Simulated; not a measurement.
Geometry optimisation, RKS PBE-D4/STO-3G.

The input (input.yaml):

```yaml
crystal:
  periodic: [false, false, false]
  atoms:
    - { symbol: C, position_ang: [-0.4081, 1.4797, 1.0862] }
    - { symbol: C, position_ang: [0.492, 0.5439, 0.3963] }
    - { symbol: C, position_ang: [-0.2363, -0.6297, -0.3115] }
    - { symbol: C, position_ang: [0.8948, -1.6413, -0.7926] }
    - { symbol: S, position_ang: [-1.2041, -0.0963, -1.7445] }
    - { symbol: H, position_ang: [0.1128, 2.2792, 1.6465] }
    - { symbol: H, position_ang: [-1.0369, 2.074, 0.3517] }
    - { symbol: H, position_ang: [-1.0879, 1.0217, 1.7599] }
    - { symbol: H, position_ang: [1.1705, 0.1666, 1.2121] }
    - { symbol: H, position_ang: [1.1347, 1.0927, -0.2881] }
    - { symbol: H, position_ang: [-0.8883, -1.1256, 0.4312] }
    - { symbol: H, position_ang: [0.3529, -2.5056, -1.2427] }
    - { symbol: H, position_ang: [1.4709, -1.1873, -1.5262] }
    - { symbol: H, position_ang: [1.3856, -2.0224, 0.0686] }
    - { symbol: H, position_ang: [-2.1745, 0.4997, -1.0175] }
basis:
  gaussian: { orbitals: STO-3G }
hamiltonian:
  xc: pbe
  dispersion: d4
relax:
  f_tol: 0.02
  max_steps: 40
scf:
  lower_state_search: "off"
```

Launched with:

```bash
$ dft run input.yaml --threads 1 --pin off --max-ram 2048MiB --backend cpu --events-out ev --progress --plain --runs-dir out
```

Q: Where does it end, and by what steps?

A: The run converged. The force dipped under the threshold on the way, but the program's further checks kept it going. Limits of this set-up: minimal basis. After 6 steps the energy has fallen by 0.546 eV; C1 moved furthest, 0.10 Å.

| step | energy less start (eV) | largest force component (eV/Å) | accepted |
| --- | --- | --- | --- |
| 0 | 0.0000 | 4.897 | yes |
| 1 | -0.4923 | 0.851 | yes |
| 2 | -0.5398 | 0.252 | yes |
| 3 | -0.5455 | 0.026 | yes |
| 4 | -0.5457 | 0.008 | yes |
| 5 | -0.5458 | 0.011 | yes |
| 6 | -0.5459 | 0.016 | yes |

```xyz
15
Properties=species:S:1:pos:R:3
C -0.454 1.571 1.088
C 0.519 0.544 0.444
C -0.209 -0.632 -0.305
C 0.841 -1.668 -0.813
S -1.217 -0.081 -1.749
H 0.113 2.344 1.639
H -1.062 2.076 0.315
H -1.139 1.071 1.799
H 1.158 0.104 1.239
H 1.191 1.066 -0.268
H -0.874 -1.143 0.427
H 0.342 -2.530 -1.294
H 1.521 -1.203 -1.551
H 1.451 -2.042 0.032
H -2.204 0.474 -0.974
```

Whether the end is a true minimum wasn't checked by a vibrational analysis.

The run took 14 s on 1 thread of Arm Neoverse V2, on a shared host, peak memory 0.1 GiB.
